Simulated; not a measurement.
Reaction (formal loss of a carbene): `COC(N)(F)F` → `F[C]F` + `CON`

Isolated molecules relaxed with PBE0-D4/def2-TZVP; ΔE leaves out vibrations. CCSD(T)/CBS is the MP2 limit (def2-TZVPP, def2-QZVPP) plus CCSD(T) − MP2 in def2-TZVPP, frozen cores. This one scheme is used for every species. Functionals use def2-TZVPP. One conformer a species, not always the lowest.

`COC(N)(F)F`:

Cartesian coordinates in Å:
```
C 0.792 -1.285 -0.661
O 0.672 -0.092 0.106
C -0.573 0.457 0.164
N -0.621 1.630 0.935
F -1.010 0.738 -1.091
F -1.450 -0.444 0.677
H 1.838 -1.577 -0.596
H 0.527 -1.106 -1.705
H 0.165 -2.078 -0.250
H -0.334 1.430 1.884
H -0.006 2.328 0.539
```

`F[C]F`:

Z-matrix (Å, degrees):
```
C
F 1 1.296
F 1 1.296 2 104.7
```

`CON`:

Z-matrix (Å, degrees):
```
C
O 1 1.406
H 1 1.095 2 111.5
H 1 1.095 2 111.5 3 121.8
H 1 1.092 2 106.0 3 -119.1
N 2 1.417 1 108.7 3 -60.9
H 6 1.017 2 104.6 1 124.4
H 6 1.017 2 104.6 1 -124.4
```

| level | ΔE (eV) |
| --- | --- |
| r2SCAN-D4 | 4.94 |
| ωB97M-V | 4.74 |
| PBE | 4.60 |
| PBE0 | 4.87 |
| MP2/def2-TZVPP | 5.01 |
| HF/def2-QZVPP | 4.60 |
| HF/CBS(def2) | 4.59 |
| CCSD/CBS(def2) | 4.79 |

Question: What does CCSD(T)/CBS give? (Estimate.)

Answer: The calculation gave: +4.77 eV. The listed levels differ from it by 0.17, -0.03, -0.17, 0.10, 0.24, -0.17, -0.18, 0.02 eV.

Largest T1 diagnostic among the species: 0.017.

From PBE to PBE0 (25 % exact exchange), in def2-TZVPP and without D4, ΔE moves by +0.28 eV. The D4 term adds +0.12 eV with B3LYP and +0.07 eV with PBE0; it sums over pairs of atoms, weighted by their polarisabilities, and B3LYP, whose exchange is more repulsive, gets the larger term. In def2-TZVPP, CCSD(T) changes the Hartree–Fock value by +0.11 eV (the triples alone add −0.02 eV) and MP2 changes it by +0.40 eV.

B3LYP here is the variant with VWN-RPA as its local correlation; programs differ in this.

CCSD(T)/CBS has its own doubt, a few kJ/mol and more with outer-core shells, so smaller differences from it don't rank the levels.

Wall-clock times of runs on species here (3 to 11 atoms): PBE0-D4/def2-TZVPP single point (3 runs), 0.77 to 2.9 s each on 2 to 4 threads; CCSD(T)/def2-TZVPP single point (3 runs), 2.6 s to 2.9 min each on 2 to 4 threads, plus one NVIDIA H100 GPU for one of the runs; PBE0-D4/def2-TZVP relaxation (3 runs), 6.5 to 26 s each on 2 to 4 threads; PBE0-D4/def2-TZVP vibrational analysis (2 runs), 4.8 to 54 s each on 2 threads. They ran on AMD EPYC 7R13 or Intel Xeon Platinum 8259CL. The hosts and some GPUs were shared with other jobs. The program was a development build.
